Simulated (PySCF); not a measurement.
These 2 structures share the formula C5H8O. Level of theory: PySCF, PBE0-D3(BJ)/def2-SVP geometry optimisation, gas phase. Energies are electronic, without zero-point or thermal terms, for one conformer each. No frequencies were run at this level. Point groups hold within 0.08 Å.

**Question.** Rank from lowest to highest electronic energy at this level (kcal/mol).
A. `[CH3:1]/[CH:2]=[C:3](/[CH3:4])[CH:5]=[O:6]` with C2–C3–C5–O6 180°
B. `[O:1]=[CH:2][CH:3]1[CH2:4][CH2:5][CH2:6]1` with O1–C2–C3–C4 105°, C2–C3–C4–C5 -132°, C3–C4–C5–C6 12°, C4–C5–C6–C3 -12°, C2–C3–C6–C5 130°

**Answer.** A (0.0), B (6.1).

As drawn, the lower has a C=C bond outside aromatic rings, which the higher lacks; the higher has a four-membered ring, which the lower lacks.

| SMILES | E (Eh) | E rel (kcal/mol) | dipole (D) | point group | A, B, C (MHz) |
| --- | --- | --- | --- | --- | --- |
| C/C=C(/C)C=O | -270.04000 | 0.0 | 3.36 | Cs | 5676, 2581, 1814 |
| O=CC1CCC1 | -270.03020 | 6.1 | 2.64 | C1 | 7820, 2628, 2290 |

**Question.** How do the relative energies change in single points at PBE0/pcSseg-1 (no added dispersion term) on the same geometries?

**Answer.** 
```json
{"SMILES": "C/C=C(/C)C=O", "PBE0-D3(BJ)/def2-SVP (kcal/mol)": "0.0", "PBE0/pcSseg-1 (kcal/mol)": "0.0", "shift": "0.0"}
{"SMILES": "O=CC1CCC1", "PBE0-D3(BJ)/def2-SVP (kcal/mol)": "6.1", "PBE0/pcSseg-1 (kcal/mol)": "7.7", "shift": "+1.6"}
```

Each column counts from its own lowest isomer. The order is unchanged; the largest shift is 1.6 kcal/mol.

**Question.** As an exercise, what shares would exp(−E/RT) give at 2000 K from these electronic energies alone (no entropy, no degeneracies)?

**Answer.** RT = 3.974 kcal/mol: C/C=C(/C)C=O 82.5 %, O=CC1CCC1 17.5 %.

Wall times with 14 atoms in the input: PBE0/pcSseg-1 NMR shielding (2 runs), 12 to 14 s each; PBE0-D3(BJ)/def2-SVP geometry optimisation (2 runs), 60 s to 1.7 min each. They ran on one thread (processor not recorded). Each time covers all that its run computed.
